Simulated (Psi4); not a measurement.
Pair of molecules, SMILES C with SMILES CC (the first has 5 atoms); geometry from B3LYP-D3(BJ)/def2-TZVP, rigid monomers moved along the line of their centres of mass till C1···H9 is 3.48 Å.
(charge 0, multiplicity 1):
```xyz
13

C     -0.02753     0.02288     0.12921
H     -0.98491    -0.49550     0.09257
H      0.26732     0.31150    -0.87885
H     -0.11932     0.91198     0.75091
H      0.72671    -0.63828     0.55383
C     -0.39067    -0.66000     4.39002
C      0.43592     0.62236     4.36394
H      0.20624    -1.50986     4.72761
H     -0.77776    -0.90172     3.39866
H     -1.24420    -0.56820     5.06491
H      0.82183     0.86661     5.35577
H     -0.16034     1.47180     4.02422
H      1.29020     0.53042     3.69055
```

Method: SAPT0/jun-cc-pV(D+d)Z run with Psi4 1.11.

Problem. Give the four SAPT terms and the total, and say what mostly holds the pair together.

Solution. electrostatics -0.07, exchange 0.21, induction -0.01, dispersion -0.46, total -0.34 kcal/mol; the largest attraction is dispersion.
